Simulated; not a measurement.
Input for the program: R-CCSD(T)/aug-cc-pVDZ on CH4 (SMILES C).

Input:
```yaml
crystal:
  periodic: [false, false, false]
  atoms:
    - {symbol: C, position_ang: [0.02467954, -0.04913245, -0.08080792]}
    - {symbol: H, position_ang: [0.96421579, 0.39517783, 0.24492148]}
    - {symbol: H, position_ang: [-0.07877942, -1.04060640, 0.35789737]}
    - {symbol: H, position_ang: [-0.80434320, 0.57914786, 0.24195607]}
    - {symbol: H, position_ang: [0.01840399, -0.12948199, -1.16684915]}
basis:
  gaussian:
    orbitals: aug-cc-pVDZ
magnetization: {spin_polarized: false}
correlation: {method: ccsd_t, electrons: outside_noble_gas}
scf: {lower_state_search: off}
```

The log:

```
WARN dft: RAYON_NUM_THREADS=2 ignored (pool sized by the plan → 2); use --threads N
Functional definition: HF
these checks for a lower state are left out or cut short: stability, starts, cluster_reference, orbital_swaps, neighbouring_geometries, increment
integrals: 0.03 GiB planned
572 factors; integrals over basis functions are off by at most 1.1e-3 eV
mean field: 0.07 GiB planned
mean field evaluation 1: about -1092.4785 eV, gradient 2.4e1 eV
mean field evaluation 2: about -1092.4784 eV, gradient 2.4e1 eV
mean field evaluation 4: about -1093.8762 eV, gradient 1.5e0 eV
mean field evaluation 8: about -1093.8877 eV, gradient 1.7e-6 eV
mean field -1093.88773207 eV, -40.1996326898 hartree, gradient 1.7e-6 eV, S^2 0.000000; 0 other end points of the search recorded, 0 dependent functions left out
1 core orbitals not correlated
reference -1093.88773207 eV, -40.1996326898 hartree; 4, 4 occupied and 54, 54 virtual orbitals, 572 factors
second order -4.56824560 eV of doubles, -0.00000000 eV of singles
coupled cluster: 0.12 GiB planned
cycle   1  -5.04277499 eV  change   -4.7e-1 eV  update   4.2e-2
cycle   2  -5.19248782 eV  change   -1.5e-1 eV  update   1.3e-2
cycle   3  -5.20338477 eV  change   -1.1e-2 eV  update   2.9e-3
cycle   4  -5.20363292 eV  change   -2.5e-4 eV  update   7.9e-4
cycle   5  -5.20362180 eV  change    1.1e-5 eV  update   1.9e-4
cycle   6  -5.20365792 eV  change   -3.6e-5 eV  update   5.3e-5
cycle   7  -5.20367455 eV  change   -1.7e-5 eV  update   1.1e-5
cycle   8  -5.20367703 eV  change   -2.5e-6 eV  update   2.6e-6
perturbative correction -0.12217005 eV, -0.0044896665 hartree
Total energy: -1099.21357915 eV, -40.3953539600 hartree
Checks for a lower state left out: stability, starts, cluster_reference, orbital_swaps, neighbouring_geometries, increment
```

The run converged.

Cost: around 0.7 core-seconds (rough).
